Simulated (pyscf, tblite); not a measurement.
## Routes from `[CH3][B]([CH3])[CH3]`

Candidate steps break at most two bonds and form at most two. Each was searched with GFN2-xTB (tblite) first. Single points on ωB97X-D3(BJ)/def2-SVP structures (PySCF, gas phase). Energies: ωB97M-D3(BJ)/def2-TZVP, kJ/mol, from the reactant's lowest structure found (it keeps one soft imaginary mode, 29i cm⁻¹), singlet surface; ΔG‡ with ideal gas, 1 atm, rotational symmetry number 1 for reactant and saddles, RRHO with modes under 100 cm⁻¹ raised to 100, one conformer, R ln 2 for chiral ones without a mode under 150 cm⁻¹.

| products | type | ΔE‡ | ΔE | ΔG‡ 298 K | ΔG‡ 900 K | ν‡ (cm⁻¹) |
|---|---|---|---|---|---|---|
| H₃C–BH–CH₂–CH₃ | concerted two-bond exchange | 299.2 | +58.9 | 296.3 | 312.5 | 576i |
| cyclic C₃H₇B (SMILES CB1CC1) + H₂ | concerted two-bond exchange | 479.2 | +245.1 | 458.2 | 465.7 | 776i |

Candidates for which no direct saddle was found, with how the search ended (this doesn't prove that none exists):
- H₃C–CH₃ + B–CH₃: products over 85 kcal/mol up at GFN2-xTB; not searched further

Plain bond fissions and candidates not yet searched are not listed, and one of them may be faster. Each barrier is that of the saddle found; lower ones may exist. One closed-shell reference is unstable to symmetry breaking; treat the single-reference values with care.
